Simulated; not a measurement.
**C6H12 (cis-3-Methyl-2-pentene): B3LYP/6-31G(d) (Cartesian functions)**

What is the vertical ionisation energy of C6H12 (cis-3-Methyl-2-pentene) at B3LYP/6-31G* (Cartesian functions)? 

Program for the calculation: unnamed code.

28 further runs of the same task are left out: 28 set aside as unsound or not needed. Runs told in other sessions of the task aren't counted.

**1. Starting point**

The species is C6H12 (18 atoms), meant as a singlet with charge 0. As SMILES, `C/C=C(/C)CC`. The coordinates come from a PBE0-D4/def2-TZVP relaxation. This is one conformer, not always the lowest.

Some bond lengths: C1–C2 1.491 Å, C2–C3 1.333 Å, C3–C4 1.498 Å, C3–C5 1.503 Å, C5–C6 1.526 Å, C1–H7 1.095 Å, C1–H8 1.090 Å, C1–H9 1.095 Å, C2–H10 1.089 Å, C4–H11 1.095 Å, C4–H12 1.091 Å, C4–H13 1.096 Å, C5–H14 1.096 Å, C5–H15 1.092 Å, C6–H16 1.093 Å, C6–H17 1.092 Å. Some angles: C1–C2–C3 127.7°, C2–C3–C4 120.9°, C2–C3–C5 123.9°, C4–C3–C5 115.2°, C3–C5–C6 112.7°, C1–C2–H10 115.1°, C3–C2–H10 117.2°, C2–C1–H7 111.0°, C2–C1–H8 113.0°, C2–C1–H9 110.7°.

**2. The energy at B3LYP/6-31G(d) (Cartesian functions)**

molecule.yaml reads:

```yaml
crystal:
  periodic: [false, false, false]
  atoms:
    - symbol: C
      position_ang: [1.207400, 1.766300, 0.878130]
    - symbol: C
      position_ang: [1.349460, 0.448920, 0.194670]
    - symbol: C
      position_ang: [0.398970, -0.257520, -0.418230]
    - symbol: C
      position_ang: [0.709120, -1.582280, -1.043900]
    - symbol: C
      position_ang: [-1.036960, 0.176760, -0.515730]
    - symbol: C
      position_ang: [-1.915700, -0.451790, 0.562490]
    - symbol: H
      position_ang: [1.881930, 2.509940, 0.441000]
    - symbol: H
      position_ang: [0.193250, 2.163380, 0.829630]
    - symbol: H
      position_ang: [1.479400, 1.685270, 1.935850]
    - symbol: H
      position_ang: [2.351730, 0.023700, 0.213490]
    - symbol: H
      position_ang: [0.074920, -2.375120, -0.633130]
    - symbol: H
      position_ang: [1.750320, -1.868680, -0.888130]
    - symbol: H
      position_ang: [0.517170, -1.557920, -2.122300]
    - symbol: H
      position_ang: [-1.423260, -0.104730, -1.501900]
    - symbol: H
      position_ang: [-1.116370, 1.264390, -0.456970]
    - symbol: H
      position_ang: [-2.961120, -0.158530, 0.439640]
    - symbol: H
      position_ang: [-1.589200, -0.139170, 1.556930]
    - symbol: H
      position_ang: [-1.871050, -1.542940, 0.528420]
basis:
  gaussian: {orbitals: "6-31G*"}
hamiltonian: {xc: {name: B3LYP}}
accuracy: high
output: {orbitals: {seedname: orbitals}}
```

Launch:

```
$ dft run molecule.yaml --threads 1 --pin off --max-ram 3480MiB --events-out events.jsonl --progress --plain --runs-dir runs
```

The log of the run:

```text
Warning: RAYON_NUM_THREADS=1 ignored (pool sized by the plan → 1); use --threads N
Functional definition: B3LYP
  name "B3LYP"
  parameter a0 = 0.2
  parameter ax = 0.72
  parameter ac = 0.81
  exchange = (1 - a0 - ax)*slater_x + ax*b88_x + a0*exact_x
  correlation = (1 - ac)*vwn_rpa_c + ac*lyp_c
2854 factors; integrals over basis functions are off by at most 3.1e-9 eV
mean field evaluation 1: about -6407.2808 eV, gradient 6.5e1 eV
mean field evaluation 2: about -6404.3160 eV, gradient 7.2e1 eV
mean field evaluation 4: about -6417.6448 eV, gradient 3.9e0 eV
mean field evaluation 8: about -6417.9372 eV, gradient 3.2e-1 eV
mean field evaluation 16: about -6417.9375 eV, gradient 2.2e-5 eV
mean field -6417.93747358 eV, -235.8548519198 hartree, gradient 3.0e-8 eV, S^2 0.000000; 0 other end points of the search recorded, 0 dependent functions left out
reference -6417.93751611 eV, -235.8548534828 hartree; 24, 24 occupied and 90, 90 virtual orbitals, 2854 factors
Total energy: -6417.93751611 eV, -235.8548534828 hartree
```

It took 14 s on 1 thread of Arm Neoverse V2, shared host; peak memory 0.5 GiB.

**3. The doublet cation**

Edit molecule.yaml of step 2 so:

```diff
@@ -40,5 +40,11 @@
 basis:
-  gaussian: {orbitals: "6-31G*"}
-hamiltonian: {xc: {name: B3LYP}}
+  gaussian:
+    orbitals: "6-31G*"
+output: {orbitals: {seedname: orbitals}}
 accuracy: high
-output: {orbitals: {seedname: orbitals}}
+total_charge: 1
+magnetization:
+  spin_polarized: true
+  initial_magnetization: 1
+hamiltonian:
+  xc: {name: B3LYP}
```

Launch:

```
$ dft run molecule.yaml --threads 1 --pin off --max-ram 3480MiB --events-out events.jsonl --progress --plain --runs-dir runs
```

The log of the run, shortened:

```text
Warning: RAYON_NUM_THREADS=1 ignored (pool sized by the plan → 1); use --threads N
[... 7 set-up lines as earlier in the session ...]
2855 factors; integrals over basis functions are off by at most 3.1e-9 eV
mean field evaluation 1: about -6395.4632 eV, gradient 5.3e1 eV
mean field evaluation 2: about -6390.7804 eV, gradient 6.0e1 eV
mean field evaluation 4: about -6409.2295 eV, gradient 2.5e0 eV
mean field evaluation 8: about -6409.5248 eV, gradient 2.4e-1 eV
mean field evaluation 16: about -6409.5252 eV, gradient 4.8e-4 eV
mean field -6409.52519498 eV, -235.5457063834 hartree, gradient 4.9e-8 eV, S^2 0.751889; 0 other end points of the search recorded, 0 dependent functions left out
reference -6409.52523431 eV, -235.5457078287 hartree; 24, 23 occupied and 90, 91 virtual orbitals, 2855 factors
Total energy: -6409.52523431 eV, -235.5457078287 hartree
```

Wall time 26 s (1 thread of Arm Neoverse V2, shared host); peak memory 0.68 GiB.

**4. What came out**

At B3LYP/6-31G* (Cartesian functions):

| quantity | value |
| --- | --- |
| singlet C6H12: total energy | -235.85485 Eh |
| singlet C6H12: HOMO energy | -6.12 eV |
| singlet C6H12: LUMO energy | 1.04 eV |
| singlet C6H12: HOMO–LUMO gap | 7.16 eV |
| doublet cation: total energy | -235.54571 Eh |
| doublet cation: HOMO energy (highest over α and β) | -13.40 eV |
| doublet cation: LUMO energy (lowest over α and β) | -10.67 eV |
| doublet cation: ⟨S²⟩ | 0.752 |
| vertical ionisation energy (to the doublet cation) | 8.412 eV |

**Reading.** The vertical ionisation energy comes to 8.41 eV (194 kcal/mol). The negative HOMO energy of the first species, 6.12 eV, lies 2.30 eV below that difference.
